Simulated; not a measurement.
# LO phonon frequency at L of rock-salt TiN at several levels of theory

No measured value is used here.

```
level (code)         value (cm⁻¹)  cell (Å³/atom)
-------------------  ------------  --------------
LDA                  626            9.08
BLYP                 567            9.90
PBE                  586            9.58
revPBE                 ?            9.71
PBE-D3(BJ)           612            9.30
r²SCAN                 ?            9.48
```

Q: Complete the blanks.

A: 
- revPBE, value (cm⁻¹): 575
- r²SCAN, value (cm⁻¹): 604

The crystal itself was run without spin with LDA, BLYP, PBE, revPBE, PBE-D3(BJ), r²SCAN; a magnetic state was not tried in these runs. PBE-D3(BJ): the dispersion coefficients are held fixed in the derivatives. Each level is taken at its own relaxed cell. Cutoffs differ between the levels. The program's density-functional and Hartree–Fock values are scalar-relativistic unless marked +SOC, with PAW data made under PBE.
